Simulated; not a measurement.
## Hydrogen shift through a shuttle

Start structure (CH3FO2, closed shell), relaxed at PBE0-D4/def2-TZVP:

H1  (0.006, -0.987, -0.629)
O2  (0.626, -0.304, -0.969)
C3  (0.546, 0.757, -0.200)
H4  (1.220, 1.552, -0.536)
O5  (-0.174, 0.875, 0.767)
H6  (-0.993, -0.501, 0.916)
F7  (-1.231, -1.392, 0.651)
(Å)

The step: CH₂O₂ ([O][CH][OH]) + HF → CH₂O₂ ([O][CH][OH]) + HF; bonds formed: H1–F7, O5–H6; bonds broken: H1–O2, H6–F7. Computed with an electronic-structure code (basis: def2-TZVPP and def2-QZVPP); correlated methods freeze the cores. Extrapolation: Hartree–Fock as exp(−7.88 √X), correlation as X^−2.97. Energies below are by CCSD(T) at an estimated basis limit (MP2 extrapolated from triple and quadruple zeta, plus CCSD(T) − MP2 in triple zeta).

What are the electronic barrier and the energy of the step, from the start structure to the end structure? (An estimate is asked for; the value comes from the calculation.)

By the calculation: Barrier 10.79 kcal/mol; step energy 0.00 kcal/mol (both ends alike: a degenerate step); reverse barrier, their difference, 10.79 kcal/mol. Barrier and step energy count from the start structure, the reverse barrier from the end structure.

The saddle point: One imaginary mode of 1153i cm⁻¹.
```tsv
pair	start (Å)	saddle (Å)	end (Å)
H1–F7	1.83	1.24	0.96
O5–H6	1.61	1.14	0.98
H1–O2	0.98	1.14	1.61
H6–F7	0.96	1.24	1.83
```

Zero-point energy (harmonic, PBE0-D4): ZPE is 29.90 kcal/mol at the start and 27.33 kcal/mol at the saddle, so the barrier goes from 10.79 to 8.23 kcal/mol.

The T1 diagnostic stays at or below 0.017.

Labels in which every atom is bracketed show which atoms are joined, not bond orders.

For scale, one of the runs: CCSD(T)/def2-TZVPP, 166 basis functions, launched by `dft run in.yaml --threads 2 --pin off --events-out ev --progress --plain --max-ram 4352MiB`. Hardware: 2 CPU threads of an Arm Neoverse V1, shared host. Wall time 49 s; peak host memory 1.5 GiB.
